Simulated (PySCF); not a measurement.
Structure problem from calculated spectra and properties.

Elements present: C, H and O. Monoisotopic mass: 72.0575 u.

- NMR, other nuclei: isotropic shieldings of nuclei other than C and H, by class: 190 (1 O) ppm [GIAO PBE0/pcSseg-1]
- 1H NMR: chemical shifts (computed TMS as zero) by class: 6.77 (1 H), 4.12 (1 H), 4.02 (1 H), 3.71 (2 H), 1.40 (3 H) ppm [GIAO PBE0/pcSseg-1]
- 13C NMR: chemical shifts (computed TMS as zero) by class: 160.2 (1 C), 86.7 (1 C), 64.5 (1 C), 17.1 (1 C) ppm [GIAO PBE0/pcSseg-1]
- Dipole: 1.02 D [PBE0/pcSseg-1]
- Rotational structure: rotational constants A, B, C: 16.875, 2.790, 2.468 GHz [GFN2-xTB]

The electronic properties come from PySCF, for the isolated species, density fitting. Levels stand in brackets. Geometry: GFN2-xTB, one conformer, isolated molecule. NMR values are class means; diastereotopic atoms form classes of their own.

**Question.** Which formula fits the mass and the elements?

**Answer.** C4H8O (calculated 72.0575). No other formula that holds each of these elements comes within 0.0003 u with a fitting electron parity and a possible valence count.

**Question.** What is the compound? Reason from the data.

**Answer.** Numbering: `[CH2:1]=[CH:2][O:3][CH2:4][CH3:5]`. Its formula, C4H8O, gives 1 degree of unsaturation: 0 rings and 1 π bond in the structure found. 4 carbons fall into 4 classes; from least to most shielded: vinylic carbon bearing oxygen [C2] (160.2 ppm), terminal =CH2 carbon [C1] (86.7 ppm), sp3 carbon bound to oxygen [C4] (64.5 ppm), methyl carbon [C5] (17.1 ppm). Hydrogen classes from least to most shielded: 1 H on a vinylic carbon bearing oxygen, C2 (6.77 ppm), 1 H on a terminal =CH2 carbon, C1 (4.12 ppm), 1 H on a terminal =CH2 carbon, C1 (4.02 ppm), 2 H on an sp3 carbon bound to oxygen, C4 (3.71 ppm), 3 H on a methyl carbon, C5 (1.40 ppm). The other shieldings belong to: 190 ppm, ether oxygen [O3]. The optimised geometry has point group Cs and is an asymmetric top. Structure: ethyl vinyl ether, `C=COCC`. Computed isomers that give other values at the same levels: `CCC(C)=O` (13C chemical shifts (computed TMS as zero) by class: 211.7 (1 C), 39.4 (1 C), 32.1 (1 C), 9.5 (1 C) ppm). The assignments are read from this structure; whether some other isomer fits the data as well wasn't checked.

Conformer computed: `[CH2:1]=[CH:2][O:3][CH2:4][CH3:5]`: C1–C2–O3–C4 0°, C2–O3–C4–C5 180°.

Cost: of two timed runs behind this (PBE0/pcSseg-1 NMR shielding; inputs of 13 atoms), the shorter needed 7.1 s of wall time and the longer 7.7 s, on one thread (processor not recorded).
